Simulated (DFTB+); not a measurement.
# C3H6S (SMILES C=C(C)S) at DFTB2-D4

What is the energy change on altering one bond length of C3H6S at DFTB2-D4? 

Program for the calculation: DFTB+ 25.1.

12 further runs of the same task are left out: 12 set aside as unsound or not needed.

### 1 Starting point

C3H6S has 10 atoms, charge 0, and is taken as a singlet. As SMILES, `C=C(C)S`. Geometry: relaxed at GFN2-xTB. This is one conformer, not always the lowest.

Bond lengths: C1–C2 1.324 Å, C2–C3 1.493 Å, C2–S4 1.776 Å, C1–H5 1.076 Å, C1–H6 1.076 Å, C3–H7 1.090 Å, C3–H8 1.089 Å, C3–H9 1.087 Å, S4–H10 1.331 Å. Some angles: C1–C2–C3 125.0°, C1–C2–S4 122.4°, C3–C2–S4 112.6°, C2–C1–H5 122.8°, C2–C1–H6 120.7°, C2–C3–H7 110.1°, C2–C3–H8 110.1°, C2–C3–H9 110.6°, C2–S4–H10 96.4°, H5–C1–H6 116.6°.

### 2 Energy and gradient at DFTB2-D4

The input, start.gen:

```
10 C
C S H
   1  1     -0.564160      1.198300     -0.009030
   2  1      0.084140      0.055670     -0.172230
   3  1      0.034070     -1.099290      0.772010
   4  2      1.124050     -0.255030     -1.577530
   5  3     -0.503880      2.008060     -0.715360
   6  3     -1.186860      1.357690      0.854000
   7  3     -0.352470     -1.982280      0.263590
   8  3      1.035910     -1.334800      1.128840
   9  3     -0.602120     -0.870890      1.622850
  10  3      0.931330      0.922580     -2.167150
```

The input, dftb_in.hsd:

```
# DFTB2 energy and gradient
Geometry = GenFormat {
  <<< "start.gen"
}

Hamiltonian = DFTB {
  SCC = Yes
  SlaterKosterFiles = Type2FileNames {
    Prefix = "slakos/"
    Separator = ""
    Suffix = ".spl"
    LowerCaseTypeName = Yes
  }
  MaxAngularMomentum {
    C = "p"
    S = "d"
    H = "s"
  }
  SCCTolerance = 1e-08
  MaxSCCIterations = 300
  Filling = Fermi {
    Temperature [Kelvin] = 300
  }
  SpinPolarisation = Colinear {
    UnpairedElectrons = 0
  }
  SpinConstants {
    ShellResolvedSpin = No
    C = -0.023
    S = -0.016
    H = -0.072
  }
  Dispersion = DftD4 {
    s6 = 1.0
    s8 = 1.2916225
    s9 = 0.0
    a1 = 0.5965326
    a2 = 4.8778602
  }
}

Analysis {
  PrintForces = Yes
}

Options {
  WriteResultsTag = Yes
}

ParserOptions {
  ParserVersion = 14
}
```

Run with:

```
$ dftb+ > output.log
```

The log of the run:

```text
|  DFTB+ development version (commit: a23bfb2)

Reading input file 'dftb_in.hsd'
Parser version: 14

--------------------------------------------------------------------------------
Reading SK-files:
./slakos/cc.spl
./slakos/cs.spl
./slakos/ch.spl
./slakos/ss.spl
./slakos/sh.spl
./slakos/hh.spl
Done.

Processed input in HSD format written to 'dftb_pin.hsd'

[... 46 lines left out ...]
***  Geometry step: 0

 iSCC Total electronic   Diff electronic      SCC error
    1   -0.99965344E+01    0.00000000E+00    0.52911641E+00
    2   -0.99989261E+01   -0.99965344E+01    0.68086218E-01
    3   -0.99995466E+01   -0.23916174E-02    0.45377225E-01
[... 9 lines of this table left out ...]
   13   -0.10000010E+02    0.35527137E-14    0.30082062E-08

Total Energy:                       -9.8166530514 H         -267.1247 eV
Extrapolated to 0K:                 -9.8166530514 H         -267.1247 eV
Total Mermin free energy:           -9.8166530514 H         -267.1247 eV
Force related energy:               -9.8166530514 H         -267.1247 eV

--------------------------------------------------------------------------------
--------------------------------------------------------------------------------
SCC                                    +       0.02 ( 84.5%)       0.03 ( 90.6%)
--------------------------------------------------------------------------------
Missing                                +       0.00 ( 15.5%)       0.00 (  9.4%)
Total                                  =       0.03 (100.0%)       0.03 (100.0%)
--------------------------------------------------------------------------------
```

detailed.out:

```text
Fermi distribution function

Calculation with static geometry

********************************************************************************
 iSCC Total electronic   Diff electronic      SCC error
   13   -0.10000010E+02    0.35527137E-14    0.30082062E-08
********************************************************************************

 Total charge:     0.00000000

 Atomic gross charges (e)
 Atom           Charge
    1      -0.24929906
    2       0.10054374
    3      -0.17527212
    4      -0.19454835
    5       0.08477241
    6       0.08749508
    7       0.07473370
    8       0.07473673
    9       0.06615761
   10       0.13068026

[... 126 lines left out ...]
Band energy:                        -4.8344037095 H         -131.5508 eV
[... 7 lines left out ...]
Band energy:                        -4.8344037095 H         -131.5508 eV
[... 5 lines left out ...]
Energy H0:                         -10.0051398509 H         -272.2537 eV
Energy SCC:                          0.0051299902 H            0.1396 eV
Energy SPIN:                         0.0000000000 H            0.0000 eV
Total Electronic energy:           -10.0000098607 H         -272.1141 eV
Repulsive energy:                    0.1864545572 H            5.0737 eV
Dispersion energy:                  -0.0030977479 H           -0.0843 eV
Total energy:                       -9.8166530514 H         -267.1247 eV
Extrapolated to 0:                  -9.8166530514 H         -267.1247 eV
Total Mermin free energy:           -9.8166530514 H         -267.1247 eV
Force related energy:               -9.8166530514 H         -267.1247 eV

Non-constrained calculation

SCC converged

Total Forces
    1     -0.010172314010      0.016201422842      0.003815845621
    2      0.020058858530     -0.032454109576     -0.007358111873
    3     -0.001775317216      0.008551963454     -0.003741947459
[... 6 lines of this table left out ...]
   10      0.000437625620      0.010857770127     -0.008897938137

Maximal derivative component:        0.324541E-01 au

Dipole moment:   -0.16848431    0.10056619    0.18676460 au
Dipole moment:   -0.42824443    0.25561377    0.47470831 Debye
```

It took 0.14 s on 1 thread of Intel Xeon Platinum 8259CL at 2.50GHz (Skylake/Cascade Lake), shared host.

### 3 The distorted shape at the same level

The input, dftb_in.hsd:

```
Geometry = {
  TypeNames = {
    "C" "S" "H"
  }
  TypesAndCoordinates [Angstrom] = {
    1 -0.573205 1.076800 0.096951
    1 0.075095 -0.065830 -0.066249
    1 0.025025 -1.220790 0.877991
    2 1.115005 -0.376530 -1.471549
    3 -0.503880 2.008060 -0.715360
    3 -1.195905 1.236190 0.959981
    3 -0.361515 -2.103780 0.369571
    3 1.026865 -1.456300 1.234821
    3 -0.611165 -0.992390 1.728831
    3 0.922285 0.801080 -2.061169
  }
}
Hamiltonian = DFTB {
  SCC = Yes
  SlaterKosterFiles = Type2FileNames {
    Prefix = "slakos/"
    Separator = ""
    Suffix = ".spl"
    LowerCaseTypeName = Yes
  }
  MaxAngularMomentum = {
    C = "p"
    S = "d"
    H = "s"
  }
  SCCTolerance = 1e-08
  MaxSCCIterations = 300
  Filling = Fermi {
    Temperature [Kelvin] = 300
  }
  SpinPolarisation = Colinear {
    UnpairedElectrons = 0
  }
  SpinConstants = {
    ShellResolvedSpin = No
    C = -0.023
    S = -0.016
    H = -0.072
  }
  Dispersion = DftD4 {
    s6 = 1.0
    s8 = 1.2916225
    s9 = 0.0
    a1 = 0.5965326
    a2 = 4.8778602
  }
}
Analysis = {
  PrintForces = Yes
}
Options = {
  WriteResultsTag = Yes
}
ParserOptions = {
  ParserVersion = 14
}
```

Run with:

```
$ dftb+ > run.log
```

The log of the run:

```text
|  DFTB+ development version (commit: a23bfb2)

Reading input file 'dftb_in.hsd'
Parser version: 14

--------------------------------------------------------------------------------
Reading SK-files:
./slakos/cc.spl
./slakos/cs.spl
./slakos/ch.spl
./slakos/ss.spl
./slakos/sh.spl
./slakos/hh.spl
Done.

Processed input in HSD format written to 'dftb_pin.hsd'

[... 46 lines left out ...]
***  Geometry step: 0

 iSCC Total electronic   Diff electronic      SCC error
    1   -0.99688277E+01    0.00000000E+00    0.51470587E+00
    2   -0.99713142E+01   -0.99688277E+01    0.66677404E-01
    3   -0.99719589E+01   -0.24864151E-02    0.45145684E-01
[... 9 lines of this table left out ...]
   13   -0.99724766E+01   -0.53290705E-14    0.84691209E-08

Total Energy:                       -9.8074223738 H         -266.8735 eV
Extrapolated to 0K:                 -9.8074223738 H         -266.8735 eV
Total Mermin free energy:           -9.8074223738 H         -266.8735 eV
Force related energy:               -9.8074223738 H         -266.8735 eV

--------------------------------------------------------------------------------
--------------------------------------------------------------------------------
SCC                                    +       0.02 ( 83.3%)       0.02 ( 89.5%)
--------------------------------------------------------------------------------
Missing                                +       0.00 ( 16.7%)       0.00 ( 10.5%)
Total                                  =       0.02 (100.0%)       0.02 (100.0%)
--------------------------------------------------------------------------------
```

detailed.out:

```text
Fermi distribution function

Calculation with static geometry

********************************************************************************
 iSCC Total electronic   Diff electronic      SCC error
   13   -0.99724766E+01   -0.53290705E-14    0.84691209E-08
********************************************************************************

 Total charge:    -0.00000000

 Atomic gross charges (e)
 Atom           Charge
    1      -0.22845850
    2       0.09843780
    3      -0.17348510
    4      -0.19400461
    5       0.05655640
    6       0.09207053
    7       0.07524925
    8       0.07526230
    9       0.06599862
   10       0.13237330

[... 126 lines left out ...]
Band energy:                        -4.8249845845 H         -131.2945 eV
[... 7 lines left out ...]
Band energy:                        -4.8249845845 H         -131.2945 eV
[... 5 lines left out ...]
Energy H0:                          -9.9775110688 H         -271.5019 eV
Energy SCC:                          0.0050344569 H            0.1370 eV
Energy SPIN:                         0.0000000000 H            0.0000 eV
Total Electronic energy:            -9.9724766119 H         -271.3649 eV
Repulsive energy:                    0.1681484619 H            4.5756 eV
Dispersion energy:                  -0.0030942237 H           -0.0842 eV
Total energy:                       -9.8074223738 H         -266.8735 eV
Extrapolated to 0:                  -9.8074223738 H         -266.8735 eV
Total Mermin free energy:           -9.8074223738 H         -266.8735 eV
Force related energy:               -9.8074223738 H         -266.8735 eV

Non-constrained calculation

SCC converged

Total Forces
    1     -0.005336821980      0.064520002092     -0.040276296268
    2      0.020322889828     -0.029241294425     -0.010188676567
    3     -0.002143667801      0.008582252033     -0.003192775187
[... 6 lines of this table left out ...]
   10      0.000318780827      0.010942233078     -0.008774075184

Maximal derivative component:        0.645200E-01 au

Dipole moment:   -0.16834950    0.06117295    0.21623787 au
Dipole moment:   -0.42790178    0.15548615    0.54962188 Debye
```

Run time: 0.1 s. Hardware: 1 thread of Intel Xeon Platinum 8259CL at 2.50GHz (Skylake/Cascade Lake), shared host.

### 4 Outcome

At DFTB2-D4:

| quantity | value |
| --- | --- |
| first shape: total energy | -9.81665 Eh |
| first shape: dipole moment | 0.69 D |
| first shape: HOMO energy | -5.83 eV |
| first shape: LUMO energy | -1.34 eV |
| first shape: HOMO–LUMO gap | 4.49 eV |
| first shape: dispersion energy | -8.13 kJ/mol |
| first shape: largest force on an atom | 1.998 eV/Å |
| distorted shape: total energy | -9.80742 Eh |
| distorted shape: dipole moment | 0.71 D |
| distorted shape: HOMO energy | -5.83 eV |
| distorted shape: LUMO energy | -1.34 eV |
| distorted shape: HOMO–LUMO gap | 4.49 eV |
| distorted shape: dispersion energy | -8.12 kJ/mol |
| distorted shape: largest force on an atom | 3.921 eV/Å |
| energy change with the C1–H5 bond stretched from 1.076 to 1.238 Å | 0.251 eV |

What this shows: With the C1–H5 bond stretched from 1.076 to 1.238 Å the energy rises by 0.25 eV (5.8 kcal/mol). The first shape isn't relaxed at this level, so the change isn't measured from a minimum. The largest force (first shape) is 2.00 eV/Å: the shape isn't a stationary point for this species at this level. The dipole (first shape) comes from point charges on the atoms alone, without atomic dipoles, so it is partial. Mulliken charges (first shape) run from -0.25 on C1 to +0.13 on H10. The dipole (distorted shape) comes from point charges on the atoms alone, without atomic dipoles, so it is partial.
